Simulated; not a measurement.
**Relaxing Cs2In3**

Method: DFT PBE, scalar-relativistic, plane waves, PAW. Cutoff 420 eV, Γ-centred k mesh, Gaussian smearing, no spin polarisation in the final step.

Cs2In3 was placed on the sites of a reported Mg3P2 cell (Pn-3m, No. 224), with Cs in place of P, In in place of Mg, at a guessed volume.

```xyz
10
Lattice="7.5047 0.0000 0.0000 0.0000 7.5047 0.0000 0.0000 0.0000 7.5047" Properties=species:S:1:pos:R:3 pbc="T T T"
Cs    1.8762    1.8762    1.8762
Cs    1.8762    5.6285    5.6285
Cs    5.6285    5.6285    1.8762
Cs    5.6285    1.8762    5.6285
In    0.0000    3.7523    3.7523
In    0.0000    3.7523    0.0000
In    3.7523    0.0000    3.7523
In    0.0000    0.0000    3.7523
In    3.7523    0.0000    0.0000
In    3.7523    3.7523    0.0000
```

Steps on the 2×2×2 mesh (10 atoms). 5 of 5 steps are shown, and the free energy counts from the last. Trial steps that were taken back and renewals of the plane-wave basis can be among the rows.

```
step  ΔF (meV/atom) V (Å³/atom) P (GPa)
   1          263.2        42.27     5.81
   2           99.9        48.75     2.66
   3           23.6        55.96     0.94
   4            7.3        61.90    -0.03
   5            0.0        61.90     0.25
```

Steps on the 6×6×6 mesh (10 atoms). 4 of 4 steps are shown, and the free energy counts from the last.

```tsv
step	ΔF (meV/atom)	V (Å³/atom)	P (GPa)
1	2.2	61.90	0.27
2	1.2	62.67	0.19
3	0.2	64.51	0.01
4	0.0	64.51	0.01
```

A final relaxation ran on a 6×6×6 mesh. The relaxed crystal, Pn-3m (No. 224):

```cif
data_structure
_symmetry_space_group_name_H-M 'Pn-3m:1'
_symmetry_Int_Tables_number 224
_cell_length_a 8.6408
_cell_length_b 8.6408
_cell_length_c 8.6408
_cell_angle_alpha 90.000
_cell_angle_beta 90.000
_cell_angle_gamma 90.000
_cell_volume 645.15
loop_
_atom_site_label
_atom_site_type_symbol
_atom_site_symmetry_multiplicity
_atom_site_Wyckoff_symbol
_atom_site_fract_x
_atom_site_fract_y
_atom_site_fract_z
_atom_site_occupancy
Cs1 Cs 4 b 0.25000 0.25000 0.25000 1
In1 In 6 d 0.00000 0.50000 0.50000 1
```

```
Volume per atom          : 64.51 Å³
Density                  : 3.14 g/cm³
Energy over the elements : 0.52 eV/atom
Gap on the 6×6×6 mesh    : 0 eV (a metal)
```

Energies over the elements count from the elements' standard structures at the same level, with no empirical corrections.

The final run used a 6×6×6 mesh on its 10-atom cell and 0.10 eV smearing. The k mesh leaves about 4 meV/atom of noise in metals.

Symmetry constrained the relaxation, so the result can be a saddle point.

Cost: 3 runs of about 5.2 core-minutes in all, on Arm Neoverse V1 (shared hosts).